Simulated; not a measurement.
Start from `C=CC(C)Cl` and change one atom or group to get `CC(Cl)Cl`.

PBE0-D4/def2-TZVP geometries, multiplicity 1. Each molecule was computed in one conformer, which needn't be the lowest.

```csv
property,`C=CC(C)Cl`
HOMO–LUMO gap (ωB97M-V/def2-TZVPP) / eV,11.84
HOMO energy (PBE0/def2-TZVPP) / eV,-7.81
size of the dipole moment (PBE/def2-TZVPP) / D,1.94
size of the dipole moment (B3LYP/def2-TZVPP) / D,2.01
LUMO energy (B3LYP/def2-TZVPP) / eV,-0.58
HOMO energy (ωB97M-V/def2-TZVPP) / eV,-10.05
```

What does the change do to each property? (Estimate.)

The calculation gave: 
```
                                        property  `CC(Cl)Cl`  shift
         HOMO–LUMO gap (ωB97M-V/def2-TZVPP) / eV       13.12   1.28
              HOMO energy (PBE0/def2-TZVPP) / eV       -8.61  -0.80
  size of the dipole moment (PBE/def2-TZVPP) / D        1.96   0.02
size of the dipole moment (B3LYP/def2-TZVPP) / D        2.02   0.01
             LUMO energy (B3LYP/def2-TZVPP) / eV       -0.17   0.41
           HOMO energy (ωB97M-V/def2-TZVPP) / eV      -10.88  -0.83
```

With PBE0 the HOMO falls by 0.80 eV and the LUMO rises by 0.45 eV, so the gap widens by about 1.25 eV. PBE moves the HOMO by -0.56 eV and ωB97M-V by -0.83 eV. The zero-point energy changes by -110.7 kJ/mol with -12 modes. Dipoles are sizes alone; their direction can turn.

B3LYP here is the variant with VWN-RPA as its local correlation; programs differ in this.

Positive LUMOs are unbound, so they and the gaps depend on the basis.

Wall-clock times of runs on species here (8 to 12 atoms): PBE0-D4/def2-TZVPP single point (2 runs), 3.2 to 3.3 s each; B97M-V/def2-TZVPP single point (2 runs), 10 to 11 s each; wB97M-V/def2-TZVPP single point (2 runs), 11 to 13 s each; PBE0-D4/def2-TZVP relaxation (2 runs), 24 to 30 s each; PBE0-D4/def2-TZVP vibrational analysis (2 runs), 2 to 2.8 min each. They ran on 2 to 4 threads of Arm Neoverse V1 or Arm Neoverse V2. The hosts were shared, and the program was a development build.
